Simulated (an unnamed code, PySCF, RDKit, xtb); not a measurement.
**Which structure has the formula CH2BNa?**

Only the formula CH2BNa is given. Aim: find the structure of lowest free energy at 400 K, then its properties.

Plan: many cheap relaxations first (GFN2-xTB), then density-functional screening, relaxation at PBE0-D3(BJ)/pcseg-1, vibrations and a final energy. The numbers are computed, not measured.

8 further runs of the same task are left out: 8 set aside as unsound or not needed.

**1. Drawing up candidates**

All bonding patterns within simple valence rules are listed by program: one Lewis structure each, at most two rings and one unusual centre or charged pair. O–O, O–halogen and N–halogen bonds and N–N–N chains are not drawn. That gives 8 candidates.

| label | SMILES | spin |
| --- | --- | --- |
| c028 | [BH]1[CH+][Na-]1 | singlet |
| c093 | [B+]1[CH2][Na-]1 | singlet |
| c323 | [B][CH2][Na] | singlet |
| c467 | B=[CH][Na] | singlet |
| c472 | [BH2-]=[C+][Na] | singlet |
| c755 | [B][CH2][Na] | triplet |
| c772 | [CH+]=[BH-][Na] | singlet |
| c894 | C=[B][Na] | singlet |

Candidates are built by distance geometry, with a force field where one applies, in up to four conformers (letters a to d). 10 starts with atoms placed at random are added, to find patterns that the rules miss.

**2. First filter: tight binding**

All 19 starts are relaxed the same way. One of them, c327 (atoms placed at random), in full:

File start.xyz:

```xyz
5
c327
C      0.724980    -0.857450     1.327460
B      0.084900    -0.340910    -1.066660
Na    -0.537090     0.784860     0.899850
H      1.538980    -0.031970    -0.756970
H      0.703320     0.350860    -1.581450
```

Started as:

```
$ xtb start.xyz --gfn 2 --opt
```

Standard output, shortened:

```text
* xtb version 6.7.1
[...]
          :  # basis functions                  14          :
[...]
          :  # electrons                        10          :
[...]
          :  Hamiltonian                  GFN2-xTB          :
[...]
          :  net charge                          0          :
          :  unpaired electrons                  0          :
[...]
   *** convergence criteria satisfied after 31 iterations ***
[...]
   *** GEOMETRY OPTIMIZATION CONVERGED AFTER 29 ITERATIONS ***
[...]
   *** convergence criteria satisfied after 3 iterations ***
[...]
         ::                     SUMMARY                     ::
         :::::::::::::::::::::::::::::::::::::::::::::::::::::
         :: total energy              -4.512907867502 Eh    ::
         :: gradient norm              0.000472211699 Eh/a0 ::
         :: HOMO-LUMO gap              1.482328819572 eV    ::
         ::.................................................::
         :: SCC energy                -4.610299798418 Eh    ::
         :: -> isotropic ES            0.064165827595 Eh    ::
         :: -> anisotropic ES          0.009257862370 Eh    ::
         :: -> anisotropic XC          0.001822862019 Eh    ::
         :: -> dispersion             -0.001412358158 Eh    ::
         :: repulsion energy           0.097391930916 Eh    ::
         :: add. restraining           0.000000000000 Eh    ::
         :: total charge               0.000000000000 e     ::
         :::::::::::::::::::::::::::::::::::::::::::::::::::::
[...]
         5        2.0000           -0.2739656              -7.4550 (HOMO)
         6                         -0.2194910              -5.9727 (LUMO)
[...]
     #   Z          covCN         q      C6AA      α(0)
     1   6          2.582    -0.338    37.642    10.031
     2   5          2.628     0.059    20.969     7.739
     3  11          1.527     0.433    71.652    27.394
     4   1          0.927    -0.023     3.481     2.917
     5   1          0.941    -0.131     6.784     4.072
[...]
     #   Z sym  total        # sym  WBO       # sym  WBO       # sym  WBO
 ---------------------------------------------------------------------------
     1   6      3.911 --     2      2.416     4      0.945     3      0.540
     2   5      3.653 --     1      2.416     5      0.913     3      0.311
     3  11      0.943 --     1      0.540     2      0.311
     4   1      0.999 --     1      0.945
     5   1      0.983 --     2      0.913
 ---------------------------------------------------------------------------
[...]
molecular dipole:
                 x           y           z       tot (Debye)
 q only:       -1.288       0.808       1.146
   full:       -1.579       0.987       1.219       5.656
molecular quadrupole (traceless):
[...]
          | TOTAL ENERGY               -4.512907867502 Eh   |
          | GRADIENT NORM               0.000472211699 Eh/α |
          | HOMO-LUMO GAP               1.482328819572 eV   |
           -------------------------------------------------
[...]
```

**3. What the search left**

19 of the 19 relaxations converged; 15 ended on a minimum already found. 4 distinct structures remain:

| label | start | SMILES after | spin | energy (kcal/mol) | note |
| --- | --- | --- | --- | --- | --- |
| c284 | random and drawn | [BH]1[CH][Na]1 ‡ | singlet | 0.0 |  |
| c093a | drawn | C=[B][Na] | singlet | 14.4 | bonds changed |
| c472a | drawn | [BH2-]=[C+][Na] | singlet | 40.4 |  |
| c755a | drawn | [B][CH2].[Na] ‡ | triplet | 68.9 | loosely bound |

‡ marks the bonded skeleton alone, with all bonds drawn single: no Lewis structure was assigned that passes a check against the bond lengths.

GFN2-xTB has no spin polarisation, so it can't rank spin states and is rough for open shells.

**4. Second filter: single points**

A choice of the minima (the low ones first, few conformers of a pattern, up to a cap) and the lowest that fell apart get a single point at r2SCAN-D4/def2-SVP on the tight-binding geometry, and one at HF/STO-3G for comparison. The lowest singlets are also tried as triplets at the same geometry (label ending in t). The first, c284:

File input.yaml:

```yaml
crystal:
  periodic: [false, false, false]
  atoms:
    - {symbol: C, position_ang: [0.338962, -0.790064, -0.708981]}
    - {symbol: B, position_ang: [-0.030501, 0.496012, -0.718309]}
    - {symbol: Na, position_ang: [-0.413158, -0.592831, 1.457911]}
    - {symbol: H, position_ang: [0.720113, -1.733775, -1.041482]}
    - {symbol: H, position_ang: [-0.313276, 1.616158, -0.845490]}
basis:
  gaussian:
    orbitals: def2-SVP
hamiltonian:
  xc: r2scan
  dispersion: d4
scf:
  lower_state_search: off
```

Started as:

```
$ dft run input.yaml --threads 1 --pin off --max-ram 2610MiB --events-out events.jsonl --progress --plain --runs-dir runs
```

Standard output, shortened:

```text
Warning: RAYON_NUM_THREADS=1 ignored (pool sized by the plan → 1); use --threads N
Functional definition: r2SCAN
  name "r2SCAN"
[...]
603 factors; their error is unknown
[...]
mean field -6155.16208961 eV, -226.1980346744 hartree, gradient 2.4e-6 eV, S^2 0.000000; 0 other end points of the search recorded, 0 dependent functions left out
reference -6155.16210206 eV, -226.1980351319 hartree; 12, 12 occupied and 41, 41 virtual orbitals, 603 factors
Total energy: -6155.17564974 eV, -226.1985330001 hartree
Checks for a lower state left out: stability, starts, cluster_reference, orbital_swaps, neighbouring_geometries, increment
```

It took 1.2 s on 1 thread of Arm Neoverse V2, shared host.

Relative energies in kcal/mol, each column from its lowest structure that stays in one piece:

| label | SMILES | spin | GFN2-xTB | HF/STO-3G | r2SCAN-D4/def2-SVP |
| --- | --- | --- | --- | --- | --- |
| c284 | [BH]1[CH][Na]1 ‡ | singlet | 0.0 | 0.0 | 0.0 |
| c093a | C=[B][Na] | singlet | 14.4 | 23.3 | 18.4 |
| c472a | [BH2-]=[C+][Na] | singlet | 40.4 | 23.3 | 45.2 |
| c755a | [B][CH2].[Na] ‡ | triplet | 68.9 | 94.6 | 57.1 |
| c472at | [BH2-]=[C+][Na] | triplet | – | – | 61.1 |
| c284t | [BH]1[CH][Na]1 ‡ | triplet | – | – | 66.8 |

‡ marks the bonded skeleton alone, with all bonds drawn single: no Lewis structure was assigned that passes a check against the bond lengths.

**5. Refinement at PBE0-D3(BJ)/pcseg-1**

3 candidates are relaxed at PBE0-D3(BJ)/pcseg-1 (chosen among the lowest in one piece). The first, c284:

input.yaml, as its differences from that of step 4:

```diff
@@ -9,8 +9,6 @@
 basis:
-  gaussian:
-    orbitals: def2-SVP
-hamiltonian:
-  xc: r2scan
-  dispersion: d4
-scf:
-  lower_state_search: off
+  gaussian: {orbitals: pcseg-1.json}
+relax: {f_tol: 0.003}
+magnetization: {spin_polarized: false}
+hamiltonian: {xc: pbe0, dispersion: d3bj}
+scf: {lower_state_search: "off"}
```

The basis set pcseg-1 is read from a file made from the Basis Set Exchange's data (not shown).

Started as:

```
$ dft run input.yaml --threads 1 --pin off --max-ram 2610MiB --events-out events.jsonl --progress --plain --runs-dir runs
```

Standard output, shortened:

```text
Warning: RAYON_NUM_THREADS=1 ignored (pool sized by the plan → 1); use --threads N
[...]
Functional definition: PBE0
  name "PBE0"
[...]
530 factors; integrals over basis functions are off by at most 3.6e-4 eV
[...]
mean field -6154.36266405 eV, -226.1686563271 hartree, gradient 2.8e-6 eV, S^2 0.000000; 0 other end points of the search recorded, 0 dependent functions left out
[...]
reference -6154.36269466 eV, -226.1686574520 hartree; 12, 12 occupied and 36, 36 virtual orbitals, 530 factors
relax step   1: F+E_penalty+E_count = -6154.42377998 eV  Δ(F+E_penalty+E_count) = +0.000e0 eV  max|allowed force component| = 8.779e-1 eV/Å  Δτ_max = 0.0000 Å  (13 SCF iters, accepted)
[...]
relax step   7: F+E_penalty+E_count = -6154.52055277 eV  Δ(F+E_penalty+E_count) = -1.254e-5 eV  max|allowed force component| = 5.222e-3 eV/Å  Δτ_max = 0.0012 Å  (12 SCF iters, accepted)
[...]
relax step   8: F+E_penalty+E_count = -6154.52055354 eV  Δ(F+E_penalty+E_count) = -7.747e-7 eV  max|allowed force component| = 1.195e-3 eV/Å  Δτ_max = 0.0005 Å  (10 SCF iters, accepted)
Total energy: -6154.52058321 eV, -226.1744597491 hartree
Atom 0 at     0.347503    -0.764742    -0.756741 Å, force     0.000337    -0.000993    -0.000163 eV/Å
Atom 1 at    -0.003211     0.520846    -0.824351 Å, force    -0.000246     0.001195    -0.000334 eV/Å
Atom 2 at    -0.401837    -0.652681     1.476516 Å, force    -0.000096    -0.000010     0.000310 eV/Å
Atom 3 at     0.698535    -1.768056    -0.944866 Å, force    -0.000065     0.000180     0.000052 eV/Å
Atom 4 at    -0.338850     1.660133    -0.806909 Å, force     0.000070    -0.000372     0.000135 eV/Å
Dipole moment:    -0.411994    -0.305187     1.558880 e Å
Checks for a lower state left out: stability, starts, cluster_reference, orbital_swaps, neighbouring_geometries, increment
```

It took 7.8 s on 1 thread of Arm Neoverse V2, shared host.

Energy change by step (eV): 0.0000, -0.0733, -0.0939, -0.0952, -0.0967, -0.0968, -0.0968, -0.0968.

After the run. Bond lengths: C1–B2 1.334 Å, C1–Na3 2.358 Å, B2–Na3 2.613 Å, C1–H4 1.079 Å, B2–H5 1.188 Å. Angles: C1–B2–Na3 64.1°, B2–C1–Na3 85.3°, C1–Na3–B2 30.6°, C1–B2–H5 176.1°, Na3–B2–H5 112.0°, B2–C1–H4 166.5°, Na3–C1–H4 108.2°.

**6. After refinement**

| label | spin | r2SCAN-D4/def2-SVP (kcal/mol) | PBE0-D3(BJ)/pcseg-1, relaxed (kcal/mol) | time | note |
| --- | --- | --- | --- | --- | --- |
| c472a | singlet | 45.2 | 0.0 | 38 s | same minimum as c284 |
| c284 | singlet | 0.0 | 0.0 | 7.8 s |  |
| c093a | singlet | 18.4 | 14.6 | 5.7 s |  |

c472a: Bond lengths: C1–B2 1.334 Å, C1–Na3 2.359 Å, B2–Na3 2.614 Å, B2–H4 1.188 Å, C1–H5 1.079 Å. Angles: C1–B2–Na3 64.1°, B2–C1–Na3 85.3°, C1–Na3–B2 30.6°, C1–B2–H4 176.1°, Na3–B2–H4 112.0°, B2–C1–H5 166.5°, Na3–C1–H5 108.2°.

c284: Bond lengths: C1–B2 1.334 Å, C1–Na3 2.358 Å, B2–Na3 2.613 Å, C1–H4 1.079 Å, B2–H5 1.188 Å. Angles: C1–B2–Na3 64.1°, B2–C1–Na3 85.3°, C1–Na3–B2 30.6°, C1–B2–H5 176.1°, Na3–B2–H5 112.0°, B2–C1–H4 166.5°, Na3–C1–H4 108.2°.

c093a: Bond lengths: C1–B2 1.405 Å, B2–Na3 2.423 Å, C1–H4 1.094 Å, C1–H5 1.094 Å. Angles: C1–B2–Na3 180.0°, B2–C1–H4 122.5°, B2–C1–H5 122.5°, H4–C1–H5 115.0°.

**7. Harmonic analysis of the finalists**

The lowest few in one piece go on as finalists. Harmonic vibrations at PBE0-D3(BJ)/pcseg-1 test each finalist and give the zero-point energy and the thermal terms. The first, c284:

File input.yaml:

```yaml
basis:
  gaussian:
    orbitals: pcseg-1.json
crystal:
  periodic: [false, false, false]
  atoms:
    - {symbol: C, position_ang: [0.347503, -0.764742, -0.756741]}
    - {symbol: B, position_ang: [-0.003211, 0.520846, -0.824351]}
    - {symbol: Na, position_ang: [-0.401837, -0.652681, 1.476516]}
    - {symbol: H, position_ang: [0.698535, -1.768056, -0.944866]}
    - {symbol: H, position_ang: [-0.338850, 1.660133, -0.806909]}
hamiltonian:
  xc: pbe0
  dispersion: d3bj
scf:
  lower_state_search: off
phonons: {}
```

The basis set pcseg-1 is read from a file made from the Basis Set Exchange's data (not shown).

Started as:

```
$ dft run input.yaml --threads 1 --pin off --max-ram 2610MiB --events-out events.jsonl --progress --plain --runs-dir runs
```

Standard output, shortened:

```text
Warning: RAYON_NUM_THREADS=1 ignored (pool sized by the plan → 1); use --threads N
[... 2 set-up lines as earlier in the session ...]
[...]
530 factors; integrals over basis functions are off by at most 4.8e-4 eV
[...]
mean field -6154.45941145 eV, -226.1722117284 hartree, gradient 6.8e-6 eV, S^2 0.000000; 0 other end points of the search recorded, 0 dependent functions left out
[...]
reference -6154.45944115 eV, -226.1722128198 hartree; 12, 12 occupied and 36, 36 virtual orbitals, 530 factors
[...]
530 factors; integrals over basis functions are off by at most 4.8e-4 eV
mean field -6154.45938873 eV, -226.1722108936 hartree, gradient 2.4e-6 eV, S^2 0.000000; 0 other end points of the search recorded, 0 dependent functions left out
[...]
reference -6154.45941842 eV, -226.1722119844 hartree; 12, 12 occupied and 36, 36 virtual orbitals, 530 factors
[...]
530 factors; integrals over basis functions are off by at most 4.8e-4 eV
[...]
mean field -6154.45937103 eV, -226.1722102429 hartree, gradient 1.7e-6 eV, S^2 0.000000; 0 other end points of the search recorded, 0 dependent functions left out
[...]
reference -6154.45940073 eV, -226.1722113344 hartree; 12, 12 occupied and 36, 36 virtual orbitals, 530 factors
Total energy: -6154.52058380 eV, -226.1744597707 hartree
Atom 0 at     0.347503    -0.764742    -0.756741 Å, force     0.000340    -0.000965    -0.000189 eV/Å
Atom 1 at    -0.003211     0.520846    -0.824351 Å, force    -0.000234     0.001159    -0.000317 eV/Å
Atom 2 at    -0.401837    -0.652681     1.476516 Å, force    -0.000100     0.000010     0.000304 eV/Å
Atom 3 at     0.698535    -1.768056    -0.944866 Å, force    -0.000063     0.000157     0.000054 eV/Å
Atom 4 at    -0.338850     1.660133    -0.806909 Å, force     0.000057    -0.000360     0.000148 eV/Å
Dipole moment:    -0.411993    -0.305187     1.558881 e Å
Vibrations: 198.06 346.53 476.56 552.49 690.25 732.50 1650.01 2806.63 3372.74 cm⁻¹, zero-point energy 0.671113 eV
Checks for a lower state left out: stability, starts, cluster_reference, orbital_swaps, neighbouring_geometries, increment
```

Wall time 15 s (1 thread of Arm Neoverse V2, shared host).

**8. Zero-point energy and free-energy terms**

At 400 K and 1 atm, ideal gas, rigid rotor and harmonic oscillator:

| label | SMILES | spin | point group | lowest mode (cm⁻¹) | zero-point (kcal/mol) | G − E (kcal/mol) |
| --- | --- | --- | --- | --- | --- | --- |
| c284 | [BH]1[CH][Na]1 ‡ | singlet | Cs | 198 | 15.5 | -7.7 |
| c093a | C=[B][Na] | singlet | C2v | 148 | 15.6 | -7.3 |

‡ marks the bonded skeleton alone, with all bonds drawn single: no Lewis structure was assigned that passes a check against the bond lengths.

**9. Last filter: a higher level**

Each finalist gets a single point at CCSD(T)/def2-TZVPP.

c284, CCSD(T)/def2-TZVPP:

input.yaml, as its differences from that of step 7:

```diff
@@ -1,4 +1 @@
-basis:
-  gaussian:
-    orbitals: pcseg-1.json
 crystal:
@@ -11,7 +8,5 @@
     - {symbol: H, position_ang: [-0.338850, 1.660133, -0.806909]}
-hamiltonian:
-  xc: pbe0
-  dispersion: d3bj
-scf:
-  lower_state_search: off
-phonons: {}
+basis:
+  gaussian: {orbitals: def2-TZVPP}
+total_charge: 0
+correlation: {method: ccsd_t, frozen_orbitals: {B: 1, Na: 1, C: 1, H: 0}}
```

Started as:

```
$ dft run input.yaml --threads 1 --pin off --max-ram 2610MiB --events-out events.jsonl --progress --plain --runs-dir runs
```

Standard output, shortened:

```text
Warning: RAYON_NUM_THREADS=1 ignored (pool sized by the plan → 1); use --threads N
Functional definition: HF
  name "HF"
[...]
821 factors; integrals over basis functions are off by at most 9.8e-4 eV
[...]
mean field -6136.70055723 eV, -225.5195858733 hartree, gradient 2.5e-6 eV, S^2 0.000000; 0 other end points of the search recorded, 0 dependent functions left out
3 core orbitals not correlated: weight in the atoms' cores, before any rotation towards them, 1.000 or more for the frozen orbitals, at most 0.000 for the correlated occupied ones
reference -6136.70055723 eV, -225.5195858733 hartree; 9, 9 occupied and 110, 110 virtual orbitals, 821 factors
second order -12.13317930 eV of doubles, -0.00000000 eV of singles
cycle   1  -12.27336785 eV  change   -1.4e-1 eV  update   7.9e-2
[...]
cycle  10  -12.61552342 eV  change    7.7e-6 eV  update   1.2e-5
perturbative correction -0.50907191 eV, -0.0187080476 hartree
Total energy: -6149.82515256 eV, -226.0019058554 hartree
```

Run time: 5.7 s. Hardware: 1 thread of Arm Neoverse V2, shared host; peak memory 0.47 GiB.

**10. c093a at CCSD(T)/def2-TZVPP**

File input.yaml:

```yaml
crystal:
  periodic: [false, false, false]
  atoms:
    - {symbol: C, position_ang: [-0.381717, 1.346368, 0.812296]}
    - {symbol: B, position_ang: [-0.862397, 1.888331, 2.016382]}
    - {symbol: Na, position_ang: [-1.691087, 2.824561, 4.092089]}
    - {symbol: H, position_ang: [-1.036491, 0.857494, 0.084313]}
    - {symbol: H, position_ang: [0.675573, 1.381440, 0.531979]}
basis:
  gaussian: {orbitals: def2-TZVPP}
correlation: {method: ccsd_t, frozen_orbitals: {B: 1, Na: 1, C: 1, H: 0}}
```

Started as:

```
$ dft run input.yaml --threads 1 --pin off --max-ram 2610MiB --events-out events.jsonl --progress --plain --runs-dir runs
```

Standard output, shortened:

```text
Warning: RAYON_NUM_THREADS=1 ignored (pool sized by the plan → 1); use --threads N
[... 2 set-up lines as earlier in the session ...]
[...]
824 factors; integrals over basis functions are off by at most 8.7e-4 eV
[...]
mean field -6136.24672457 eV, -225.5029078306 hartree, gradient 2.0e-6 eV, S^2 0.000000; 0 other end points of the search recorded, 0 dependent functions left out
3 core orbitals not correlated: weight in the atoms' cores, before any rotation towards them, 1.000 or more for the frozen orbitals, at most 0.000 for the correlated occupied ones
reference -6136.24672457 eV, -225.5029078306 hartree; 9, 9 occupied and 110, 110 virtual orbitals, 824 factors
second order -11.62864936 eV of doubles, -0.00000000 eV of singles
cycle   1  -12.05590039 eV  change   -4.3e-1 eV  update   7.6e-2
[...]
cycle  10  -12.38714434 eV  change    3.0e-6 eV  update   1.9e-5
perturbative correction -0.43878984 eV, -0.0161252291 hartree
Total energy: -6149.07265875 eV, -225.9742522178 hartree
```

Wall time 11 s (1 thread of Arm Neoverse V2, shared host); peak memory 0.59 GiB.

**11. Free energies and the winner**

Energies in kcal/mol from c284; G adds the thermal terms to the CCSD(T)/def2-TZVPP energy. The columns left of the relaxed level are at the tight-binding geometries.

| label | SMILES | spin | GFN2-xTB | HF/STO-3G | r2SCAN-D4/def2-SVP | PBE0-D3(BJ)/pcseg-1 | HF/def2-TZVPP | MP2/def2-TZVPP | CCSD(T)/def2-TZVPP | G | share at equilibrium | T1 |
| --- | --- | --- | --- | --- | --- | --- | --- | --- | --- | --- | --- | --- |
| c284 | [BH]1[CH][Na]1 ‡ | singlet | 0.0 | 0.0 | 0.0 | 0.0 | 0.0 | 0.0 | 0.0 | 0.0 | 100.0 % | 0.012 |
| c093a | C=[B][Na] | singlet | 14.4 | 23.3 | 18.4 | 14.6 | 10.5 | 22.1 | 17.4 | 17.7 | < 0.1 % | 0.012 |

‡ marks the bonded skeleton alone, with all bonds drawn single: no Lewis structure was assigned that passes a check against the bond lengths.

Lowest found: c284, `[BH]1[CH][Na]1` ‡, a singlet of point group Cs. Bond lengths: C1–B2 1.334 Å, C1–Na3 2.358 Å, B2–Na3 2.613 Å, C1–H4 1.079 Å, B2–H5 1.188 Å. Angles: C1–B2–Na3 64.1°, B2–C1–Na3 85.3°, C1–Na3–B2 30.6°, C1–B2–H5 176.1°, Na3–B2–H5 112.0°, B2–C1–H4 166.5°, Na3–C1–H4 108.2°.

```xyz
5

C     0.3475   -0.7647   -0.7567
B    -0.0032    0.5208   -0.8244
Na   -0.4018   -0.6527    1.4765
H     0.6985   -1.7681   -0.9449
H    -0.3388    1.6601   -0.8069
```

‡ marks the bonded skeleton alone, with all bonds drawn single: no Lewis structure was assigned that passes a check against the bond lengths.

**12. Density, orbitals and dipole (PBE0/def2-TZVPD)**

File input.yaml:

```yaml
crystal:
  periodic: [false, false, false]
  atoms:
    - {symbol: C, position_ang: [0.347503, -0.764742, -0.756741]}
    - {symbol: B, position_ang: [-0.003211, 0.520846, -0.824351]}
    - {symbol: Na, position_ang: [-0.401837, -0.652681, 1.476516]}
    - {symbol: H, position_ang: [0.698535, -1.768056, -0.944866]}
    - {symbol: H, position_ang: [-0.338850, 1.660133, -0.806909]}
basis:
  gaussian:
    orbitals: def2-TZVPD
hamiltonian:
  xc: {name: PBE0}
output:
  forces: true
  orbitals: {seedname: orbitals}
```

Started as:

```
$ dft run input.yaml --threads 1 --pin off --max-ram 2610MiB --events-out events.jsonl --progress --plain --runs-dir runs
```

Standard output, shortened:

```text
Warning: RAYON_NUM_THREADS=1 ignored (pool sized by the plan → 1); use --threads N
[... 2 set-up lines as earlier in the session ...]
[...]
771 factors; their error is unknown
[...]
mean field -6155.71682259 eV, -226.2184207355 hartree, gradient 2.2e-5 eV, S^2 0.000000; 0 other end points of the search recorded, 0 dependent functions left out
[...]
reference -6155.71687114 eV, -226.2184225197 hartree; 12, 12 occupied and 115, 115 virtual orbitals, 771 factors
Total energy: -6155.71687114 eV, -226.2184225197 hartree
Atom 0 at     0.347503    -0.764742    -0.756741 Å, force    -0.026968     0.130065    -0.033364 eV/Å
Atom 1 at    -0.003211     0.520846    -0.824351 Å, force     0.026771    -0.198899     0.096096 eV/Å
Atom 2 at    -0.401837    -0.652681     1.476516 Å, force     0.043384     0.013008    -0.146891 eV/Å
Atom 3 at     0.698535    -1.768056    -0.944866 Å, force    -0.093241     0.224130     0.088204 eV/Å
Atom 4 at    -0.338850     1.660133    -0.806909 Å, force     0.050054    -0.168305    -0.004044 eV/Å
Dipole moment:    -0.397359    -0.295302     1.504374 e Å
```

It took 2.8 s on 1 thread of Arm Neoverse V2, shared host.

[end of part 1 of 2]
